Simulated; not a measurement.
**Nudged elastic band run: C$_{4}$H$_{7}$N**

The input (input.yaml):

```yaml
crystal:
  periodic: [false, false, false]
  atoms:
    - { symbol: C, position_ang: [-1.576706, 1.961368, 1.33916] }
    - { symbol: C, position_ang: [-0.726811, 1.144099, 1.051464] }
    - { symbol: C, position_ang: [0.282182, 0.150649, 0.679506] }
    - { symbol: C, position_ang: [0.018267, -0.489891, -0.705671] }
    - { symbol: "N", position_ang: [1.05991, -1.462263, -1.019659] }
    - { symbol: H, position_ang: [-2.320114, 2.677346, 1.597908] }
    - { symbol: H, position_ang: [0.329113, -0.657435, 1.419955] }
    - { symbol: H, position_ang: [1.279098, 0.615635, 0.669201] }
    - { symbol: H, position_ang: [-0.089697, 0.316848, -1.452647] }
    - { symbol: H, position_ang: [-0.941805, -1.016725, -0.671157] }
    - { symbol: H, position_ang: [0.792276, -2.215909, -1.637415] }
    - { symbol: H, position_ang: [1.971285, -1.078922, -1.236747] }
basis:
  gaussian: { orbitals: "6-31G" }
hamiltonian:
  xc: b3lyp
neb:
  order_check: false
  images: 5
  f_tol: 0.03
  max_iterations: 60
  final_atoms:
    - { symbol: C, position_ang: [-1.48185484, 2.2086194, 1.35660654] }
    - { symbol: C, position_ang: [-0.7943832, 1.25709742, 1.04994841] }
    - { symbol: C, position_ang: [0.04829742, 0.12254993, 0.66298621] }
    - { symbol: C, position_ang: [-0.3618549, -0.44533081, -0.69954901] }
    - { symbol: "N", position_ang: [0.80297387, -1.40413228, -1.09315241] }
    - { symbol: H, position_ang: [-2.09439007, 3.03680295, 1.62190531] }
    - { symbol: H, position_ang: [-0.02957249, -0.65331999, 1.4461896] }
    - { symbol: H, position_ang: [1.12300964, 0.45794352, 0.70940724] }
    - { symbol: H, position_ang: [-0.30954749, 0.35409338, -1.45684922] }
    - { symbol: H, position_ang: [0.73598591, -2.22810476, -0.49337265] }
    - { symbol: H, position_ang: [0.6344847, -1.70448209, -2.05382892] }
    - { symbol: H, position_ang: [1.80384945, -1.05693667, -1.0163931] }
  initial_path:
    images:
      - { positions_ang: [[-1.576706, 1.961368, 1.33916], [-0.726811, 1.144099, 1.051464], [0.282182, 0.150649, 0.679506], [0.018267, -0.489891, -0.705671], [1.05991, -1.462263, -1.019659], [-2.320114, 2.677346, 1.597908], [0.329113, -0.657435, 1.419955], [1.279098, 0.615635, 0.669201], [-0.089697, 0.316848, -1.452647], [-0.941805, -1.016725, -0.671157], [0.792276, -2.215909, -1.637415], [1.971285, -1.078922, -1.236747]] }
      - { positions_ang: [[-1.55411901, 1.98080437, 1.33233126], [-0.74089564, 1.16403779, 1.04353248], [0.24562153, 0.1521786, 0.67916773], [0.00702647, -0.47592192, -0.69832378], [1.00228349, -1.47219208, -1.03238789], [-2.29778178, 2.73413413, 1.5843618], [0.28586001, -0.64911649, 1.43479835], [1.27167345, 0.60619067, 0.68014035], [-0.08550132, 0.32549548, -1.43797827], [-0.72605285, -1.25366353, -0.62029427], [0.74458599, -2.0941496, -1.7397473], [1.92429766, -1.07299741, -1.19170247]] }
      - { positions_ang: [[-1.53153202, 2.00024073, 1.32550253], [-0.75498029, 1.18397657, 1.03560096], [0.20906106, 0.1537082, 0.67882946], [-0.00421406, -0.46195283, -0.69097656], [0.94465698, -1.48212115, -1.04511678], [-2.27544955, 2.79092225, 1.5708156], [0.24260702, -0.64079798, 1.4496417], [1.26424889, 0.59674633, 0.6910797], [-0.08130563, 0.33414296, -1.42330955], [-0.5103007, -1.49060206, -0.56943153], [0.69689599, -1.9723902, -1.84207959], [1.87731032, -1.06707283, -1.14665794]] }
      - { positions_ang: [[-1.50894503, 2.0196771, 1.31867379], [-0.76906493, 1.20391536, 1.02766945], [0.17250059, 0.15523781, 0.67849119], [-0.01545459, -0.44798375, -0.68362934], [0.88703047, -1.49205023, -1.05784567], [-2.25311733, 2.84771038, 1.55726939], [0.19935402, -0.63247946, 1.46448506], [1.25682434, 0.587302, 0.70201905], [-0.07710995, 0.34279044, -1.40864082], [-0.29454855, -1.72754059, -0.5185688], [0.64920598, -1.8506308, -1.94441189], [1.83032298, -1.06114824, -1.10161342]] }
      - { positions_ang: [[-1.49991497, 2.08265786, 1.33131804], [-0.77750435, 1.22164271, 1.03509577], [0.13109953, 0.14434185, 0.67332286], [-0.13092136, -0.44709944, -0.6889359], [0.8590116, -1.46274424, -1.06961458], [-2.20020824, 2.91074124, 1.5788147], [0.12304519, -0.63942631, 1.45838657], [1.21221944, 0.5441825, 0.70448178], [-0.15458913, 0.34655808, -1.42471029], [0.04896293, -1.89439531, -0.51017008], [0.64429889, -1.80191457, -1.98088423], [1.82149847, -1.05974438, -1.07320664]] }
      - { positions_ang: [[-1.4908849, 2.14563863, 1.34396229], [-0.78594378, 1.23937006, 1.04252209], [0.08969848, 0.13344589, 0.66815454], [-0.24638813, -0.44621513, -0.69424245], [0.83099274, -1.43343826, -1.08138349], [-2.14729916, 2.9737721, 1.60036], [0.04673635, -0.64637315, 1.45228809], [1.16761454, 0.50106301, 0.70694451], [-0.23206831, 0.35032573, -1.44077975], [0.39247442, -2.06125003, -0.50177137], [0.6393918, -1.75319833, -2.01735658], [1.81267396, -1.05834053, -1.04479987]] }
      - { positions_ang: [[-1.48185484, 2.2086194, 1.35660654], [-0.7943832, 1.25709742, 1.04994841], [0.04829742, 0.12254993, 0.66298621], [-0.3618549, -0.44533081, -0.69954901], [0.80297387, -1.40413228, -1.09315241], [-2.09439007, 3.03680295, 1.62190531], [-0.02957249, -0.65331999, 1.4461896], [1.12300964, 0.45794352, 0.70940724], [-0.30954749, 0.35409338, -1.45684922], [0.73598591, -2.22810476, -0.49337265], [0.6344847, -1.70448209, -2.05382892], [1.80384945, -1.05693667, -1.0163931]] }
```

Command:

```bash
$ dft run input.yaml --threads 1 --pin off --max-ram 2048MiB --backend cpu --events-out ev --progress --plain --runs-dir out
```

Output, in part (warnings, iteration lines, the closing report on the highest movable image, with atoms numbered from 0):

```
NEB end point (image 0): max|allowed force component| = 1.615e-2 eV/Å (the criterion of neb.relax_end_points is 1.000e-2)
NEB end point (image 6): max|allowed force component| = 1.303e-2 eV/Å (the criterion of neb.relax_end_points is 1.000e-2)
NEB iter   1: max|band force component| = 9.264e0 eV/Å  barrier→ = 4.6114 eV  barrier← = 1.5288 eV  Δτ_max = 0.2000 Å  (179 SCF iters)
NEB iter   2: max|band force component| = 3.235e0 eV/Å  barrier→ = 3.9843 eV  barrier← = 0.9016 eV  Δτ_max = 0.1893 Å  (143 SCF iters)
NEB iter   3: max|band force component| = 9.289e-1 eV/Å  barrier→ = 3.8702 eV  barrier← = 0.7875 eV  Δτ_max = 0.1968 Å  (134 SCF iters)
NEB iter   4: max|band force component| = 9.791e-1 eV/Å  barrier→ = 3.7534 eV  barrier← = 0.6707 eV  Δτ_max = 0.0996 Å  (137 SCF iters)
NEB iter   5: max|band force component| = 5.736e-1 eV/Å  barrier→ = 3.7048 eV  barrier← = 0.6221 eV  Δτ_max = 0.0999 Å  (133 SCF iters)
NEB iter   6: max|band force component| = 4.561e-1 eV/Å  barrier→ = 3.6685 eV  barrier← = 0.5858 eV  CI = image 4  Δτ_max = 0.1000 Å  (128 SCF iters)
NEB iter   7: max|band force component| = 8.804e-1 eV/Å  barrier→ = 3.7180 eV  barrier← = 0.6354 eV  CI = image 4  Δτ_max = 0.0500 Å  (130 SCF iters)
NEB iter   8: max|band force component| = 6.086e-1 eV/Å  barrier→ = 3.7227 eV  barrier← = 0.6401 eV  CI = image 4  Δτ_max = 0.0500 Å  (124 SCF iters)
NEB iter   9: max|band force component| = 4.905e-1 eV/Å  barrier→ = 3.7139 eV  barrier← = 0.6313 eV  CI = image 4  Δτ_max = 0.0999 Å  (126 SCF iters)
NEB iter  10: max|band force component| = 2.877e-1 eV/Å  barrier→ = 3.7087 eV  barrier← = 0.6261 eV  CI = image 4  Δτ_max = 0.1991 Å  (125 SCF iters)
NEB iter  11: max|band force component| = 1.852e-1 eV/Å  barrier→ = 3.7077 eV  barrier← = 0.6251 eV  CI = image 4  Δτ_max = 0.1987 Å  (129 SCF iters)
NEB iter  12: max|band force component| = 2.448e-1 eV/Å  barrier→ = 3.7057 eV  barrier← = 0.6230 eV  CI = image 4  Δτ_max = 0.0998 Å  (127 SCF iters)
NEB iter  13: max|band force component| = 1.948e-1 eV/Å  barrier→ = 3.7053 eV  barrier← = 0.6227 eV  CI = image 4  Δτ_max = 0.0997 Å  (122 SCF iters)
NEB iter  14: max|band force component| = 1.967e-1 eV/Å  barrier→ = 3.7051 eV  barrier← = 0.6224 eV  CI = image 4  Δτ_max = 0.0499 Å  (125 SCF iters)
NEB iter  15: max|band force component| = 1.526e-1 eV/Å  barrier→ = 3.7050 eV  barrier← = 0.6223 eV  CI = image 4  Δτ_max = 0.0500 Å  (116 SCF iters)
NEB iter  16: max|band force component| = 7.719e-2 eV/Å  barrier→ = 3.7049 eV  barrier← = 0.6222 eV  CI = image 4  Δτ_max = 0.1014 Å  (123 SCF iters)
NEB iter  17: max|band force component| = 1.186e-1 eV/Å  barrier→ = 3.7048 eV  barrier← = 0.6222 eV  CI = image 4  Δτ_max = 0.0502 Å  (118 SCF iters)
NEB iter  18: max|band force component| = 6.547e-2 eV/Å  barrier→ = 3.7048 eV  barrier← = 0.6222 eV  CI = image 4  Δτ_max = 0.0497 Å  (113 SCF iters)
NEB iter  19: max|band force component| = 4.075e-2 eV/Å  barrier→ = 3.7048 eV  barrier← = 0.6221 eV  CI = image 4  Δτ_max = 0.0147 Å  (117 SCF iters)
NEB iter  20: max|band force component| = 3.154e-2 eV/Å  barrier→ = 3.7048 eV  barrier← = 0.6221 eV  CI = image 4  Δτ_max = 0.0040 Å  (110 SCF iters)
NEB iter  21: max|band force component| = 1.913e-2 eV/Å  barrier→ = 3.7048 eV  barrier← = 0.6221 eV  CI = image 4  Δτ_max = 0.0000 Å  (233 SCF iters)
Total energy: -5744.81155599 eV, -211.1179307094 hartree
Atom 0 at    -1.533720     2.140514     1.419784 Å, force    -0.000855     0.000450    -0.001319 eV/Å
Atom 1 at    -0.740284     1.291434     1.071444 Å, force     0.000565    -0.000478     0.002690 eV/Å
Atom 2 at     0.213171     0.271938     0.618790 Å, force    -0.000675    -0.000603    -0.002124 eV/Å
Atom 3 at    -0.367029    -0.480801    -0.583851 Å, force     0.000918     0.000555     0.001557 eV/Å
Atom 4 at     0.896999    -1.560630    -1.141037 Å, force    -0.003670     0.000634     0.000620 eV/Å
Atom 5 at    -2.233702     2.878856     1.730903 Å, force     0.000246     0.000359    -0.000062 eV/Å
Atom 6 at     0.406988    -0.424483     1.449189 Å, force    -0.000004     0.000042     0.000025 eV/Å
Atom 7 at     1.183349     0.762643     0.397636 Å, force     0.000054     0.000049     0.000043 eV/Å
Atom 8 at    -0.476010     0.188824    -1.447681 Å, force     0.000400    -0.000246    -0.000157 eV/Å
Atom 9 at    -0.121269    -1.924831    -0.906022 Å, force     0.001451    -0.000853    -0.000714 eV/Å
Atom 10 at     1.208402    -1.457257    -2.101697 Å, force     0.000812     0.000033    -0.000249 eV/Å
Atom 11 at     1.640104    -1.741408    -0.473561 Å, force     0.000759     0.000058    -0.000311 eV/Å
Dipole moment:     0.654834    -0.263830    -0.293294 e Å
```

It converged. The profile has 2 maxima (images 1, 4) with wells between them (image 2): this band takes more than one step, which may be the mechanism or a detour left from its start path. Neighbouring images differ by up to 3.6 eV, so the band resolves the path poorly. A vibrational analysis at the climbing image gives one clearly imaginary mode, 1171i cm⁻¹: a first-order saddle point. The orbitals stay closed-shell, which can raise the energy where a bond breaks towards radicals; this wasn't checked here. Limits of this set-up: no polarisation functions.

Final band (atoms are numbered from 1 in the order of the input):

```tsv
image	path coordinate (Å)	energy (kJ/mol)	C4–H10 (Å)	N5–H10 (Å)
0	0.00	0.0	1.10	2.08
1	1.16	9.4	1.10	2.12
2	2.33	2.0	1.10	2.11
3	3.49	6.8	1.10	2.12
4	4.66	357.5	1.50	1.11
5	5.60	309.7	2.09	1.02
6	6.55	297.4	2.10	1.02
```

The run took 5.4 min on 1 thread of Arm Neoverse V1 (shared host), peak memory 0.13 GiB.
